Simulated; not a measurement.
Molecule: C₃H₂N (charge 0, doublet). SMILES: C=[C]C#N
Geometry: optimised at B3LYP-D3(BJ)/def2-TZVP.

Parts of the frozen-core correlation energy in aug-cc-pVDZ (hartree). Frozen orbitals: 4; correlated occupied orbitals by spin: 10 and 9; virtual: 96 and 97.

The UHF reference is spin-contaminated (<S^2> 1.370, well above the pure doublet value). The T1 diagnostic of CCSD in this basis is 0.057, which is high, so the coupled-cluster rows are less sure than usual.

```tsv
term	value
reference (HF)	-169.15444
MP2 opposite-spin	-0.34799
MP2 same-spin	-0.12848
CCSD correlation	-0.53755
(T)	-0.02561
T1 diagnostic	0.057
largest doubles amplitude	0.058
<S^2> of the reference	1.370
```
